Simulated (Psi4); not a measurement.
# singlet CH4NO+: levels of theory compared

We compute a comparison of 3 runs (HF/STO-3G, B3LYP/6-31G*) of singlet CH4NO+. 

Program for the calculation: Psi4 1.11.

2 further runs of the same task are left out: 2 set aside as unsound or not needed.

## Step 1: The system as given

The species is CH4NO+ (7 atoms), meant as a singlet with charge +1. As SMILES of the parent species, `CN[O]`. The shape is that of a GFN2-xTB optimisation. That shape belongs to the parent species and isn't relaxed for this state.

Bond lengths: C1–N2 1.433 Å, N2–O3 1.274 Å, C1–H4 1.096 Å, C1–H5 1.089 Å, C1–H6 1.091 Å, N2–H7 1.020 Å. Angles: C1–N2–O3 122.3°, C1–N2–H7 117.9°, O3–N2–H7 117.6°, N2–C1–H4 111.4°, N2–C1–H5 108.2°, N2–C1–H6 109.7°, H4–C1–H5 108.8°, H4–C1–H6 108.6°, H5–C1–H6 110.1°.

## Step 2: A single-point energy at HF/STO-3G (run 1)

Input file ch4no.json:

```json
{
 "schema_name": "qcschema_input",
 "schema_version": 1,
 "molecule": {
  "schema_name": "qcschema_molecule",
  "schema_version": 2,
  "symbols": ["C", "N", "O", "H", "H", "H", "H"],
  "geometry": [0.61438776, 0.59292047, -0.81152399, -0.62712451, -0.89438848, 1.08011076, -2.84711807, -1.77547328, 0.77376726, 0.42197584, 2.61904703, -0.42715369, -0.25433824, 0.17721852, -2.62925155, 2.62050211, 0.11924172, -0.86114819, 0.07171511, -0.83858487, 2.8751994],
  "molecular_charge": 1,
  "molecular_multiplicity": 1,
  "fix_symmetry": "c1",
  "fix_com": true,
  "fix_orientation": true
 },
 "driver": "energy",
 "model": {
  "method": "hf",
  "basis": "STO-3G"
 },
 "keywords": {
  "reference": "rhf",
  "puream": true,
  "e_convergence": 1e-09,
  "d_convergence": 1e-08,
  "scf_type": "pk",
  "scf_properties": ["MAYER_INDICES", "DIPOLE", "LOWDIN_CHARGES"]
 }
}
```

Started as:

```bash
$ psi4 --qcschema ch4no.json -n 1 --memory 1600MB
```

stdout:

```text
[...]
  Running in c1 symmetry.
[...]
  Nuclear repulsion =   76.794418491726560
[...]
  Multiplicity = 1
[...]
  Nalpha       = 12
  Nbeta        = 12
[...]
    Number of basis functions: 19
[...]
   @RHF iter   1:  -166.77691812081764   -1.67669e+00   3.12272e-02 ADIIS/DIIS
[...]
   @RHF iter  15:  -166.99730295771036   -1.70530e-13   2.87062e-09 DIIS
[...]
    Orbital Energies [Eh]
    ---------------------
    Doubly Occupied:
       1A    -20.859137     2A    -15.933571     3A    -11.386220
       4A     -1.799885     5A     -1.408528     6A     -1.188021
       7A     -1.023536     8A     -0.946894     9A     -0.910114
      10A     -0.803018    11A     -0.783198    12A     -0.760600
[...]
  @RHF Final Energy:  -166.99730295771036
   => Energetics <=
    Nuclear Repulsion Energy =             76.7944184917265602
    One-Electron Energy =                -371.9780002540722421
    Two-Electron Energy =                 128.1862788046353216
    Total Energy =                       -166.9973029577103603
[...]
 Multipole Moments:
 ------------------------------------------------------------------------------------
     Multipole            Electronic (a.u.)      Nuclear  (a.u.)        Total (a.u.)
 ------------------------------------------------------------------------------------
 L = 1.  Multiply by 2.5417464519 to convert [e a0] to [Debye]
 Dipole X            :         20.3347216          -20.6206348           -0.2859131
 Dipole Y            :         14.4538229          -14.8300604           -0.3762375
 Dipole Z            :         -6.9959183            7.8394154            0.8434971
 Magnitude           :                                                    0.9668445
[...]
```

The result, in JSON:

```text
{
 "driver": "energy",
 "model": {
  "method": "hf",
  "basis": "STO-3G"
 },
 "success": true,
 "return_result": -166.99730295771036,
 "properties": {
  "calcinfo_nbasis": 19,
  "calcinfo_nmo": 19,
  "calcinfo_nalpha": 12,
  "calcinfo_nbeta": 12,
  "calcinfo_natom": 7,
  "nuclear_repulsion_energy": 76.79441849172656,
  "return_energy": -166.99730295771036,
  "scf_one_electron_energy": -371.97800025407224,
  "scf_two_electron_energy": 128.18627880463532,
  "scf_dipole_moment": [-0.2859131376670092, -0.376237514414683, 0.8434971152394137],
  "scf_total_energy": -166.99730295771036,
  "scf_iterations": 15
 }
}
```

It took 1.2 s on 1 thread of AMD EPYC 9R45 (Zen 5), shared host; peak memory 0.18 GiB.

## Step 3: A single-point energy at B3LYP/6-31G(d) (spherical functions) (run 2)

Input file calc.in:

```
memory 1.6 GB

molecule {
  1 1
  C      0.61438776     0.59292047    -0.81152399
  N     -0.62712451    -0.89438848     1.08011076
  O     -2.84711807    -1.77547328     0.77376726
  H      0.42197584     2.61904703    -0.42715369
  H     -0.25433824     0.17721852    -2.62925155
  H      2.62050211     0.11924172    -0.86114819
  H      0.07171511    -0.83858487     2.87519940
  units au
  symmetry c1
}

set globals {
  puream true
  e_convergence 1e-09
  d_convergence 1e-08
  scf_type pk
  dft_radial_points 99
  dft_spherical_points 590
}

E, wfn = energy('b3lyp/6-31G*', return_wfn=True)
print_variables()
```

Started as:

```bash
$ psi4 -n 1 calc.in calc.out
```

calc.out:

```text
[...]
  Running in c1 symmetry.
[...]
  Nuclear repulsion =   76.794418491726560
[...]
  Multiplicity = 1
[...]
  Nalpha       = 12
  Nbeta        = 12
[...]
    Number of basis functions: 50
[...]
   @RKS iter   1:  -169.98985704710432   -2.23507e-02   8.83937e-03 DIIS/ADIIS
[...]
   @RKS iter  12:  -170.08158604285515   -2.01794e-12   2.35146e-09 DIIS
[...]
    Orbital Energies [Eh]
    ---------------------
    Doubly Occupied:
       1A    -19.542808     2A    -14.816846     3A    -10.481221
       4A     -1.448018     5A     -1.149565     6A     -0.976190
       7A     -0.841221     8A     -0.789938     9A     -0.777652
      10A     -0.673249    11A     -0.662527    12A     -0.601152
[...]
  @RKS Final Energy:  -170.08158604285515
   => Energetics <=
    Nuclear Repulsion Energy =             76.7944184917265602
    One-Electron Energy =                -375.4557733426792652
    Two-Electron Energy =                 146.3543527115992902
    DFT Exchange-Correlation Energy =     -17.7745839035017461
    Empirical Dispersion Energy =           0.0000000000000000
    VV10 Nonlocal Energy =                  0.0000000000000000
    Total Energy =                       -170.0815860428551503
[...]
 Multipole Moments:
 ------------------------------------------------------------------------------------
     Multipole            Electronic (a.u.)      Nuclear  (a.u.)        Total (a.u.)
 ------------------------------------------------------------------------------------
 L = 1.  Multiply by 2.5417464519 to convert [e a0] to [Debye]
 Dipole X            :         -2.1403782            3.3131453            1.1727671
 Dipole Y            :         -1.7586097            2.3951197            0.6365100
 Dipole Z            :          1.5300346           -1.2376387            0.2923959
 Magnitude           :                                                    1.3660246
[...]
```

It took 6.3 s on 1 thread of AMD EPYC 9R45 (Zen 5), shared host; peak memory 0.77 GiB.

## Step 4: Energy and forces at B3LYP/6-31G(d) (Cartesian functions) (run 3)

Input file calc.py:

```python
import psi4

psi4.set_memory('1600 MB')
psi4.set_num_threads(1)
psi4.set_output_file('psi4.out', False)

m = psi4.geometry("""
1 1
C      0.61438776     0.59292047    -0.81152399
N     -0.62712451    -0.89438848     1.08011076
O     -2.84711807    -1.77547328     0.77376726
H      0.42197584     2.61904703    -0.42715369
H     -0.25433824     0.17721852    -2.62925155
H      2.62050211     0.11924172    -0.86114819
H      0.07171511    -0.83858487     2.87519940
units bohr
symmetry c1
no_reorient
no_com
""")

psi4.set_options({
    'puream': False,
    'e_convergence': 1e-09,
    'd_convergence': 1e-08,
    'scf_type': 'pk',
    'dft_radial_points': 99,
    'dft_spherical_points': 590,
})

E = psi4.gradient('b3lyp/6-31G*')
print('gradient / Eh bohr^-1')
print(E.np.round(6))
```

Started as:

```bash
$ python calc.py
```

psi4.out:

```text
[...]
  Running in c1 symmetry.
[...]
  Nuclear repulsion =   76.794418491726560
[...]
  Multiplicity = 1
[...]
  Nalpha       = 12
  Nbeta        = 12
[...]
    Number of basis functions: 53
[...]
   @RKS iter   1:  -169.99316985128939   -2.42236e-02   8.44266e-03 ADIIS/DIIS
[...]
   @RKS iter  12:  -170.08467853707876   -2.47269e-12   2.22593e-09 DIIS
[...]
    Orbital Energies [Eh]
    ---------------------
    Doubly Occupied:
       1A    -19.548301     2A    -14.824263     3A    -10.489768
       4A     -1.448181     5A     -1.149710     6A     -0.976294
       7A     -0.841528     8A     -0.790225     9A     -0.777743
      10A     -0.673295    11A     -0.662627    12A     -0.601382
[...]
  @RKS Final Energy:  -170.08467853707876
   => Energetics <=
    Nuclear Repulsion Energy =             76.7944184917265602
    One-Electron Energy =                -375.4303400302276259
    Two-Electron Energy =                 146.3059959010109594
    DFT Exchange-Correlation Energy =     -17.7547528995886488
    Empirical Dispersion Energy =           0.0000000000000000
    VV10 Nonlocal Energy =                  0.0000000000000000
    Total Energy =                       -170.0846785370787586
[...]
 Multipole Moments:
 ------------------------------------------------------------------------------------
     Multipole            Electronic (a.u.)      Nuclear  (a.u.)        Total (a.u.)
 ------------------------------------------------------------------------------------
 L = 1.  Multiply by 2.5417464519 to convert [e a0] to [Debye]
 Dipole X            :         20.8376467          -20.6206348            0.2170119
 Dipole Y            :         14.7790286          -14.8300604           -0.0510318
 Dipole Z            :         -7.1850015            7.8394154            0.6544140
 Magnitude           :                                                    0.6913437
[...]
  -Total Gradient:
     Atom            X                  Y                   Z
    ------   -----------------  -----------------  -----------------
       1       -0.005035024393     0.013286801238     0.024006002184
       2        0.110765410748     0.006847536775     0.020738673813
       3       -0.101471536203    -0.029530803908    -0.015973844955
       4        0.002420456331    -0.003642329986    -0.009710796397
       5        0.002692226342    -0.000058615113     0.002160523272
       6       -0.005231636541     0.000161774583    -0.004453029749
       7       -0.004138706465     0.012934299901    -0.016768054308
[...]
```

Standard output:

```text
gradient / Eh bohr^-1
[[-5.03500e-03  1.32870e-02  2.40060e-02]
 [ 1.10765e-01  6.84800e-03  2.07390e-02]
 [-1.01472e-01 -2.95310e-02 -1.59740e-02]
 [ 2.42000e-03 -3.64200e-03 -9.71100e-03]
 [ 2.69200e-03 -5.90000e-05  2.16100e-03]
 [-5.23200e-03  1.62000e-04 -4.45300e-03]
 [-4.13900e-03  1.29340e-02 -1.67680e-02]]
```

Run time: 8.1 s. Hardware: 1 thread of AMD EPYC 9R45 (Zen 5), shared host; peak memory 0.8 GiB.

## Step 5: All runs side by side

```csv
run,level,properties,integration grid,energy (Eh),HOMO energy (eV),LUMO energy (eV),HOMO–LUMO gap (eV),wall time
1,HF/STO-3G,"(mayer, dipole, lowdin)",–,-166.997303,-20.70,-5.26,15.44,1.2 s
2,B3LYP/6-31G* (spherical functions),–,99 radial × 590 angular,-170.081586,-16.36,-11.80,4.56,6.3 s
3,B3LYP/6-31G* (Cartesian functions),–,99 radial × 590 angular,-170.084679,-16.36,-11.80,4.56,8.1 s
```

## Step 6: Results

```
                       quantity          value
            run 3: total energy  -170.08468 Eh
             run 3: HOMO energy      -16.36 eV
             run 3: LUMO energy      -11.80 eV
           run 3: HOMO–LUMO gap        4.56 eV
run 3: largest force on an atom     5.805 eV/Å
```

**Reading.** The HOMO–LUMO gap runs from 4.56 eV (B3LYP/6-31G*) to 15.44 eV (HF/STO-3G). The two ends differ in method and basis. In run 1 the basis is minimal, so the values are rough. All runs together took 16 s, the longest 8.1 s.
